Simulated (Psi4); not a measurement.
# BN (boron nitride) at UM06-2X/cc-pVTZ

Aim: the energy change on altering one bond length of BN (boron nitride) at UM06-2X/cc-pVTZ, from 2 runs. 

The calculation is run with Psi4 1.11.

10 further runs of the same task are left out: 8 that didn't finish, 2 set aside as unsound or not needed.

**1. Starting point**

The species is BN (2 atoms), meant as a triplet with charge 0. SMILES: `B#N`. The coordinates come from a PBE0-D4/def2-TZVP relaxation.

Bond lengths: B1–N2 1.315 Å.

**2. Energy and gradient at UM06-2X/cc-pVTZ**

job.py reads:

```python
import psi4

psi4.set_memory('2200 MB')
psi4.set_num_threads(1)
psi4.set_output_file('run.log', False)

geom = psi4.geometry("""
0 3
B
N 1 1.31547
symmetry c1
no_reorient
no_com
""")

psi4.set_options({
    'basis': 'cc-pVTZ',
    'reference': 'uks',
    'puream': True,
    'e_convergence': 1e-09,
    'd_convergence': 1e-08,
    'scf_type': 'pk',
    'dft_radial_points': 99,
    'dft_spherical_points': 590,
    'maxiter': 100,
})

E, wfn = psi4.gradient('m06-2x', return_wfn=True)
print('gradient / Eh bohr^-1')
print(E.np.round(6))
print(f'energy = {wfn.energy():.10f} Eh')
for k, v in sorted(psi4.core.scalar_variables().items()):
    print(f'{k:45s} {v:18.10f}')
```

Started as:

```bash
python job.py
```

run.log (excerpt; [...] marks lines left out):

```text
[...]
  Running in c1 symmetry.
[...]
  Nuclear repulsion =   14.079532314267906
[...]
  Multiplicity = 3
[...]
  Nalpha       = 7
  Nbeta        = 5
[...]
    Number of basis functions: 60
[...]
   @UKS iter   1:   -79.30960226357016   -6.68193e-01   7.64898e-03 DIIS/ADIIS
[...]
   @UKS iter  15:   -79.41201115870886   -3.96625e-11   9.52235e-09 DIIS
[...]
   @S^2 Observed:                2.004730510E+00
[...]
    Orbital Energies [Eh]
    ---------------------
    Alpha Occupied:
       1A    -14.795167     2A     -7.136210     3A     -0.949526
       4A     -0.483326     5A     -0.425519     6A     -0.390830
       7A     -0.383789
    Alpha Virtual:
       8A      0.006022     9A      0.025012    10A      0.138364
      11A      0.212878    12A      0.221719    13A      0.222887
      14A      0.409494    15A      0.413609    16A      0.419929
      17A      0.525666    18A      0.554696    19A      0.563702
      20A      0.575066    21A      0.591473    22A      0.879472
      23A      0.922954    24A      1.125157    25A      1.125991
[...]
  @UKS Final Energy:   -79.41201115870886
   => Energetics <=
    Nuclear Repulsion Energy =             14.0795323142679063
    One-Electron Energy =                -134.5430560949425853
    Two-Electron Energy =                  46.2388578146527465
    DFT Exchange-Correlation Energy =      -5.1873451926869416
    Empirical Dispersion Energy =           0.0000000000000000
    VV10 Nonlocal Energy =                  0.0000000000000000
    Total Energy =                        -79.4120111587088786
[...]
 Multipole Moments:
 ------------------------------------------------------------------------------------
     Multipole            Electronic (a.u.)      Nuclear  (a.u.)        Total (a.u.)
 ------------------------------------------------------------------------------------
 L = 1.  Multiply by 2.5417464519 to convert [e a0] to [Debye]
 Dipole X            :         -0.0000000            0.0000000           -0.0000000
 Dipole Y            :         -0.0000000            0.0000000           -0.0000000
 Dipole Z            :         -1.5689147            0.7006475           -0.8682672
 Magnitude           :                                                    0.8682672
[...]
  -Total Gradient:
     Atom            X                  Y                   Z
    ------   -----------------  -----------------  -----------------
       1        0.000000000000     0.000000000000    -0.007008957289
       2        0.000000000000    -0.000000000000     0.007045813620
[...]
```

On the terminal:

```text
gradient / Eh bohr^-1
[[ 0.        0.       -0.007009]
 [ 0.       -0.        0.007046]]
energy = -79.4120111587 Eh
CURRENT ENERGY                                    -79.4120111587
CURRENT REFERENCE ENERGY                          -79.4120111587
DD SOLVATION ENERGY                                 0.0000000000
DFT FUNCTIONAL TOTAL ENERGY                       -79.4120111587
DFT TOTAL ENERGY                                  -79.4120111587
DFT VV10 ENERGY                                     0.0000000000
DFT XC ENERGY                                      -5.1873451927
GRID ELECTRONS ALPHA                                6.9999999927
GRID ELECTRONS BETA                                 4.9999999925
GRID ELECTRONS TOTAL                               11.9999999852
NUCLEAR REPULSION ENERGY                           14.0795323143
ONE-ELECTRON ENERGY                              -134.5430560949
PCM POLARIZATION ENERGY                             0.0000000000
PE ENERGY                                           0.0000000000
SCF ITERATION ENERGY                              -79.4120111587
SCF ITERATIONS                                     15.0000000000
SCF TOTAL ENERGY                                  -79.4120111587
TWO-ELECTRON ENERGY                                46.2388578147
XC GRID RADIAL POINTS                              99.0000000000
XC GRID SPHERICAL POINTS                          590.0000000000
XC GRID TOTAL POINTS                           112569.0000000000
```

Wall time 30 s (1 thread of Intel Xeon at 2.50GHz (Skylake/Cascade Lake), shared host); peak memory 0.72 GiB.

**3. The distorted shape**

bn.json reads:

```json
{
 "schema_name": "qcschema_input",
 "schema_version": 1,
 "molecule": {
  "schema_name": "qcschema_molecule",
  "schema_version": 2,
  "symbols": ["B", "N"],
  "geometry": [0.0, 0.0, -3.02743574, 0.0, 0.0, 2.44143167],
  "molecular_charge": 0,
  "molecular_multiplicity": 3,
  "fix_symmetry": "c1"
 },
 "driver": "gradient",
 "model": {
  "method": "m06-2x",
  "basis": "cc-pVTZ"
 },
 "keywords": {
  "reference": "uks",
  "puream": true,
  "e_convergence": 1e-09,
  "d_convergence": 1e-08,
  "scf_type": "pk",
  "dft_radial_points": 99,
  "dft_spherical_points": 590,
  "maxiter": 100,
  "scf_properties": ["DIPOLE", "WIBERG_LOWDIN_INDICES", "QUADRUPOLE"]
 }
}
```

Started as:

```bash
psi4 --qcschema bn.json -n 1 --memory 2200MB
```

stdout (excerpt; [...] marks lines left out):

```text
[...]
  Running in c1 symmetry.
[...]
  Nuclear repulsion =    6.399862599704169
[...]
  Multiplicity = 3
[...]
  Nalpha       = 7
  Nbeta        = 5
[...]
    Number of basis functions: 60
[...]
   @UKS iter   1:   -78.92755537130184   -8.08020e-01   8.50408e-03 DIIS/ADIIS
[...]
   @UKS iter  17:   -79.24181466168830   -5.15854e-12   4.52308e-09 DIIS
[...]
   @S^2 Observed:                2.976516064E+00
[...]
  @UKS Final Energy:   -79.24181466168830
   => Energetics <=
    Nuclear Repulsion Energy =              6.3998625997041687
    One-Electron Energy =                -119.0862469174147691
    Two-Electron Energy =                  38.5178750027824037
    DFT Exchange-Correlation Energy =      -5.0733053467600948
    Empirical Dispersion Energy =           0.0000000000000000
    VV10 Nonlocal Energy =                  0.0000000000000000
    Total Energy =                        -79.2418146616882950
[...]
 Multipole Moments:
 ------------------------------------------------------------------------------------
     Multipole            Electronic (a.u.)      Nuclear  (a.u.)        Total (a.u.)
 ------------------------------------------------------------------------------------
 L = 1.  Multiply by 2.5417464519 to convert [e a0] to [Debye]
 Dipole X            :         -0.0000000            0.0000000           -0.0000000
 Dipole Y            :         -0.0000000            0.0000000           -0.0000000
 Dipole Z            :         -1.5929656            1.5414065           -0.0515591
 Magnitude           :                                                    0.0515591
 L = 2.  Multiply by 1.3450342976 to convert [e a0^2] to [Debye ang]
 Quadrupole XX       :        -10.9414617            0.0000000          -10.9414617
 Quadrupole XY       :         -0.0531559            0.0000000           -0.0531559
[...]
  -Total Gradient:
     Atom            X                  Y                   Z
    ------   -----------------  -----------------  -----------------
       1        0.000000000000     0.000000000000    -0.004371140623
       2        0.000000000000     0.000000000000     0.004368547189
[...]
```

The result, in JSON:

```text
{
 "driver": "gradient",
 "model": {
  "method": "m06-2x",
  "basis": "cc-pVTZ"
 },
 "success": true,
 "return_result": [1.536602940229004e-14, 5.013729869477841e-15, -0.004371140623318358, 7.630363974803095e-16, 1.81514533052795e-15, 0.004368547188681976],
 "properties": {
  "calcinfo_nbasis": 60,
  "calcinfo_nmo": 60,
  "calcinfo_nalpha": 7,
  "calcinfo_nbeta": 5,
  "calcinfo_natom": 2,
  "nuclear_repulsion_energy": 6.399862599704169,
  "return_energy": -79.2418146616883,
  "return_gradient": [1.536602940229004e-14, 5.013729869477841e-15, -0.004371140623318358, 7.630363974803095e-16, 1.81514533052795e-15, 0.004368547188681976],
  "scf_one_electron_energy": -119.08624691741477,
  "scf_two_electron_energy": 38.517875002782404,
  "scf_xc_energy": -5.073305346760095,
  "scf_dipole_moment": [-1.1113523891632074e-13, -9.682720646747218e-16, -0.05155913486165975],
  "scf_total_energy": -79.2418146616883,
  "scf_total_gradient": [1.536602940229004e-14, 5.013729869477841e-15, -0.004371140623318358, 7.630363974803095e-16, 1.81514533052795e-15, 0.004368547188681976],
  "scf_iterations": 17
 }
}
```

It took 35 s on 1 thread of Intel Xeon at 2.50GHz (Skylake/Cascade Lake), shared host; peak memory 0.69 GiB.

**4. Summary of results**

At UM06-2X/cc-pVTZ:

```
                                                         quantity         value
                                        first shape: total energy  -79.41201 Eh
                                       first shape: dipole moment        2.21 D
                  first shape: HOMO energy (highest over α and β)      -9.88 eV
                   first shape: LUMO energy (lowest over α and β)      -4.42 eV
                                                first shape: ⟨S²⟩         2.005
                            first shape: largest force on an atom    0.362 eV/Å
                                    distorted shape: total energy  -79.24181 Eh
                                   distorted shape: dipole moment        0.13 D
              distorted shape: HOMO energy (highest over α and β)      -6.21 eV
               distorted shape: LUMO energy (lowest over α and β)      -2.29 eV
                                            distorted shape: ⟨S²⟩         2.977
                        distorted shape: largest force on an atom    0.225 eV/Å
energy change with the B1–N2 bond stretched from 1.315 to 2.894 Å      4.631 eV
```

With the B1–N2 bond stretched from 1.315 to 2.894 Å the energy rises by 4.63 eV (447 kJ/mol). The first shape isn't relaxed at this level, so the change isn't measured from a minimum. The largest force (first shape) is 0.36 eV/Å: the shape isn't a stationary point for this species at this level. ⟨S²⟩ (distorted shape) is 2.98 where a pure triplet has 2.00: the reference is spin-contaminated.
